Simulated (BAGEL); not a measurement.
# HO2 (hydroperoxy) at NEVPT2(13,9)/def2-TZVPPD (density fitting with cc-pvqz-jkfit)

What is the vertical electron affinity of HO2 (hydroperoxy) at NEVPT2(13,9)/def2-TZVPPD (density fitting with cc-pvqz-jkfit)? 

Program for the calculation: BAGEL 1.2.2.

2 further runs of the same task are left out: 2 set aside as unsound or not needed. Runs told in other sessions of the task aren't counted.

## (1) The system as given

The species is HO2 (3 atoms), meant as a doublet with charge 0. SMILES: `[O]O`. Geometry: relaxed at PBE0-D4/def2-TZVP.

Bond lengths: O1–O2 1.309 Å, O2–H3 0.975 Å. Angles: O1–O2–H3 105.8°.

## (2) A single-point energy at NEVPT2(13,9)/def2-TZVPPD (density fitting with cc-pvqz-jkfit)

The input, input.json:

```json
{ "bagel": [

{
  "title": "molecule",
  "basis": "def2-tzvppd.json",
  "df_basis": "cc-pvqz-jkfit",
  "angstrom": true,
  "geometry": [
    { "atom": "O", "xyz": [   -0.355150,    0.941950,   -0.088650 ] },
    { "atom": "O", "xyz": [   -0.244540,   -0.359400,   -0.172440 ] },
    { "atom": "H", "xyz": [    0.599690,   -0.582550,    0.261090 ] }
  ]
},
{
  "title": "hf",
  "charge": 1
},
{
  "title": "casscf",
  "nstate": 1,
  "nact": 9,
  "nclosed": 2,
  "nspin": 1,
  "maxiter": 200,
  "natocc": true
},
{
  "title": "nevpt2",
  "nstate": 1,
  "nact": 9,
  "nclosed": 2,
  "nspin": 1,
  "maxiter": 200,
  "natocc": true,
  "ncore": 2
},
{
  "title": "print",
  "file": "orbitals.molden",
  "orbitals": true
}

]}
```

The basis set def2-TZVPPD is read from a file made from the Basis Set Exchange's data (not shown).

Run with:

```sh
$ BAGEL_NUM_THREADS=1 BAGEL input.json > input.out
```

What it wrote:

```text
* using 1 threads per process

  ===============================================================
  ===============================================================

  *** Geometry ***

  { "atom" : "O", "xyz" : [     -0.671136,      1.780028,     -0.167524 ] },
  { "atom" : "O", "xyz" : [     -0.462114,     -0.679168,     -0.325864 ] },
  { "atom" : "H", "xyz" : [      1.133250,     -1.100860,      0.493389 ] },

  Number of auxiliary basis functions:      263

  Since a DF basis is specified, we compute 2- and 3-index integrals:
    o Being stored without compression. Storage requirement is 0.020 GB

  Number of basis functions:       97
  Number of electrons      :       17

    * METHOD: MOLECULE                             0.08

  *** RHF ***

  === Nuclear Repulsion ===
    32.5305569058

      * DIIS with orbital gradients will be used.

  === RHF iteration (def2-tzvppd.json) ===
      0       -149.72114242          0.01338407           0.01
      1       -149.76587937          0.00674738           0.02
      2       -149.77341579          0.00409130           0.02
      3       -149.77721466          0.00084869           0.02
      4       -149.77777266          0.00057970           0.02
      5       -149.77816723          0.00029393           0.02
      6       -149.77832724          0.00007857           0.02
      7       -149.77833728          0.00002101           0.02
      8       -149.77833768          0.00000697           0.02
      9       -149.77833772          0.00000277           0.02
     10       -149.77833772          0.00000189           0.02
     11       -149.77833773          0.00000042           0.02
     12       -149.77833773          0.00000011           0.02
     13       -149.77833773          0.00000003           0.02
     14       -149.77833773          0.00000002           0.02
     15       -149.77833773          0.00000001           0.02
    * SCF iteration converged.

    * Permanent dipole moment:
           (   -0.698717,     0.316967,    -0.344187) a.u.

    * METHOD: HF                                   0.30

  ---------------------------
      CASSCF calculation
  ---------------------------

    * nstate   :      1
    * nclosed  :      2
    * nact     :      9
    * nvirt    :     86
  === CASSCF iteration (def2-tzvppd.json) ===

    * Using the second-order algorithm

      0  0      -150.20349424     2.58e-02      0.05

      1  0      -150.27403152     3.11e-03      0.24

      2  0      -150.31788207     2.17e-03      0.22

      3  0      -150.32679732     8.75e-04      0.24

      4  0      -150.32724039     3.60e-04      0.25

      5  0      -150.32730397     1.74e-04      0.26

      6  0      -150.32731719     8.92e-05      0.26

      7  0      -150.32732023     4.53e-05      0.26

      8  0      -150.32732095     2.27e-05      0.26

      9  0      -150.32732112     1.13e-05      0.27

     10  0      -150.32732116     5.57e-06      0.27

     11  0      -150.32732117     2.75e-06      0.28

     12  0      -150.32732118     1.35e-06      0.27

     13  0      -150.32732118     6.64e-07      0.27

     14  0      -150.32732118     3.27e-07      0.27

     15  0      -150.32732118     1.61e-07      0.26

     16  0      -150.32732118     7.90e-08      0.24

     17  0      -150.32732118     3.89e-08      0.24

     18  0      -150.32732118     1.92e-08      0.23

     19  0      -150.32732118     9.42e-09      0.21

    * Second-order optimization converged. *

     guess   0:   closed 111111...            open ......1..

  === FCI iteration ===

      0  0      -150.23190953     8.21e-03      0.00
      1  0      -150.31641937     2.85e-03      0.00
      2  0      -150.32590274     1.02e-03      0.00
      3  0      -150.32711144     3.39e-04      0.00
      4  0      -150.32728755     1.36e-04      0.00
      5  0      -150.32731639     5.40e-05      0.00
      6  0      -150.32732060     1.92e-05      0.00
      7  0      -150.32732110     7.05e-06      0.00
      8  0      -150.32732117     2.57e-06      0.00
      9  0      -150.32732118     8.76e-07      0.00
     10  0      -150.32732118     3.44e-07      0.00
     11  0      -150.32732118     1.28e-07      0.00
     12  0      -150.32732118     4.81e-08      0.00
     13  0      -150.32732118     1.85e-08      0.00
     14  0      -150.32732118     6.74e-09      0.00
     15  0      -150.32732118     2.60e-09      0.00
     16  0      -150.32732118     9.14e-10      0.00
     17  0      -150.32732118     3.02e-10      0.00
     18  0      -150.32732118     1.02e-10      0.00
     19  0 *    -150.32732118     3.98e-11      0.00

     * ci vector, state   0, <S^2> = 0.7500
       222222a..    -0.9755116498
       22222.a2.    -0.1130345527
       222a2b2a.    -0.0993381152
       2222.2a.2    -0.0967067929
       222a2a2b.    -0.0823135689

    * METHOD: CASSCF                               4.92

    * freezing 2 orbitals

  === DF-NEVPT2 calculation ===

    * 3-index integral transformation done
    * assembly done

      NEVPT2 correlation energy:   -0.3391594165      0.15

          (+0)      0.0000000000
          (+0)'     0.0000000000
          (+1)      0.0000000000
          (+1)'     0.0000000000
          (+2)      0.0000000000
          (-1)      0.0000000000
          (-1)'    -0.1223278150
          (-2)     -0.2168316016

      NEVPT2 total energy:       -150.6664805930

    * METHOD: NEVPT2                              21.97

    * METHOD: PRINT                                0.02

  ===============================================================
```

Run time: 28 s. Hardware: 1 thread of Arm Neoverse V1, shared host; peak memory 1.2 GiB.

## (3) The singlet anion, same level

The input, nevpt2.json:

```json
{ "bagel": [

{
  "title": "molecule",
  "basis": "def2-tzvppd.json",
  "df_basis": "cc-pvqz-jkfit",
  "angstrom": "true",
  "geometry": [
    { "atom": "O", "xyz": [   -0.355150,    0.941950,   -0.088650 ] },
    { "atom": "O", "xyz": [   -0.244540,   -0.359400,   -0.172440 ] },
    { "atom": "H", "xyz": [    0.599690,   -0.582550,    0.261090 ] }
  ]
},
{
  "title": "hf",
  "charge": -1
},
{
  "title": "casscf",
  "nstate": 1,
  "nact": 9,
  "nclosed": 2,
  "charge": -1,
  "maxiter": 200,
  "natocc": "true"
},
{
  "title": "nevpt2",
  "nstate": 1,
  "nact": 9,
  "nclosed": 2,
  "charge": -1,
  "maxiter": 200,
  "natocc": "true",
  "ncore": 2
},
{
  "title": "print",
  "file": "orbitals.molden",
  "orbitals": "true"
}

]}
```

The basis set def2-TZVPPD is read from a file made from the Basis Set Exchange's data (not shown).

Run with:

```sh
$ BAGEL_NUM_THREADS=1 BAGEL nevpt2.json > nevpt2.out
```

What it wrote:

```text
* using 1 threads per process

  ===============================================================
  ===============================================================

  *** Geometry ***

  { "atom" : "O", "xyz" : [     -0.671136,      1.780028,     -0.167524 ] },
  { "atom" : "O", "xyz" : [     -0.462114,     -0.679168,     -0.325864 ] },
  { "atom" : "H", "xyz" : [      1.133250,     -1.100860,      0.493389 ] },

  Number of auxiliary basis functions:      263

  Since a DF basis is specified, we compute 2- and 3-index integrals:
    o Being stored without compression. Storage requirement is 0.020 GB

  Number of basis functions:       97
  Number of electrons      :       17

    * METHOD: MOLECULE                             0.08

  *** RHF ***

  === Nuclear Repulsion ===
    32.5305569058

      * DIIS with orbital gradients will be used.

  === RHF iteration (def2-tzvppd.json) ===
      0       -149.80367136          0.03800251           0.02
      1       -149.89451180          0.03630224           0.02
      2       -150.20818129          0.00276124           0.02
      3       -150.21059414          0.00148498           0.02
      4       -150.21121978          0.00037490           0.02
      5       -150.21130750          0.00011858           0.02
      6       -150.21131963          0.00004408           0.02
      7       -150.21132139          0.00001667           0.02
      8       -150.21132148          0.00000607           0.02
      9       -150.21132151          0.00000182           0.02
     10       -150.21132151          0.00000081           0.02
     11       -150.21132152          0.00000040           0.02
     12       -150.21132152          0.00000011           0.02
     13       -150.21132152          0.00000004           0.02
     14       -150.21132152          0.00000002           0.02
     15       -150.21132152          0.00000001           0.02
    * SCF iteration converged.

    * Permanent dipole moment:
           (   -0.632149,     0.929546,    -0.240358) a.u.

    * METHOD: HF                                   0.33

  ---------------------------
      CASSCF calculation
  ---------------------------

    * nstate   :      1
    * nclosed  :      2
    * nact     :      9
    * nvirt    :     86
  === CASSCF iteration (def2-tzvppd.json) ===

    * Using the second-order algorithm

      0  0      -150.21140930     4.41e-05      0.04

      1  0      -150.21261512     5.14e-04      0.18

      2  0      -150.23374634     2.17e-03      0.20

      3  0      -150.25121111     1.47e-03      0.24

      4  0      -150.25789087     6.24e-04      0.26

      5  0      -150.25945687     5.18e-04      0.30

      6  0      -150.26083799     5.43e-04      0.31

      7  0      -150.26279193     7.10e-04      0.34

      8  0      -150.26665093     1.06e-03      0.36

      9  0      -150.27266098     1.28e-03      0.37

     10  0      -150.27638946     9.05e-04      0.35

     11  0      -150.27730706     4.38e-04      0.33

     12  0      -150.27745400     1.87e-04      0.35

     13  0      -150.27747666     8.38e-05      0.36

     14  0      -150.27748058     4.18e-05      0.36

     15  0      -150.27748138     2.24e-05      0.38

     16  0      -150.27748156     1.23e-05      0.38

     17  0      -150.27748161     6.72e-06      0.38

     18  0      -150.27748162     3.67e-06      0.38

     19  0      -150.27748163     1.99e-06      0.38

     20  0      -150.27748163     1.08e-06      0.38

     21  0      -150.27748163     5.79e-07      0.37

     22  0      -150.27748163     3.10e-07      0.37

     23  0      -150.27748163     1.66e-07      0.36

     24  0      -150.27748163     8.84e-08      0.34

     25  0      -150.27748163     4.71e-08      0.32

     26  0      -150.27748163     2.50e-08      0.30

     27  0      -150.27748163     1.33e-08      0.27

     28  0      -150.27748163     7.09e-09      0.23

    * Second-order optimization converged. *

     guess   0:   closed 1111111..            open .........

  === FCI iteration ===

      0  0      -150.21002154     1.07e-02      0.00
      1  0      -150.27273040     2.90e-03      0.00
      2  0      -150.27721226     7.07e-04      0.00
      3  0      -150.27746438     1.78e-04      0.00
      4  0      -150.27747998     4.98e-05      0.00
      5  0      -150.27748140     1.86e-05      0.00
      6  0      -150.27748160     7.00e-06      0.00
      7  0      -150.27748163     2.44e-06      0.00
      8  0      -150.27748163     8.28e-07      0.00
      9  0      -150.27748163     2.28e-07      0.00
     10  0      -150.27748163     6.98e-08      0.00
     11  0      -150.27748163     2.51e-08      0.00
     12  0      -150.27748163     8.03e-09      0.00
     13  0      -150.27748163     2.54e-09      0.00
     14  0      -150.27748163     8.00e-10      0.00
     15  0      -150.27748163     2.35e-10      0.00
     16  0 *    -150.27748163     6.20e-11      0.00

     * ci vector, state   0, <S^2> = -0.0000
       2222222..     0.9836784358
       222222.2.    -0.1135760220
       22222.2.2    -0.0985675069

    * METHOD: CASSCF                               9.24

    * freezing 2 orbitals

  === DF-NEVPT2 calculation ===

    * 3-index integral transformation done
    * assembly done

      NEVPT2 correlation energy:   -0.3911146800      0.15

          (+0)      0.0000000000
          (+0)'     0.0000000000
          (+1)      0.0000000000
          (+1)'     0.0000000000
          (+2)      0.0000000000
          (-1)      0.0000000000
          (-1)'    -0.1117122579
          (-2)     -0.2794024221

      NEVPT2 total energy:       -150.6685963090

    * METHOD: NEVPT2                              19.74

    * METHOD: PRINT                                0.02

  ===============================================================
```

Wall time 30 s (1 thread of Arm Neoverse V1, shared host); peak memory 1.2 GiB.

## (4) Outcome

Level: NEVPT2(13,9)/def2-TZVPPD (density fitting with cc-pvqz-jkfit), 2 core orbitals frozen.

| quantity | value |
| --- | --- |
| doublet HO2: total energy | -150.66648 Eh |
| singlet anion: total energy | -150.66860 Eh |
| vertical electron affinity (to the singlet anion) | 0.058 eV |

**Reading.** At fixed nuclei the extra electron is bound by 0.06 eV (1.3 kcal/mol).
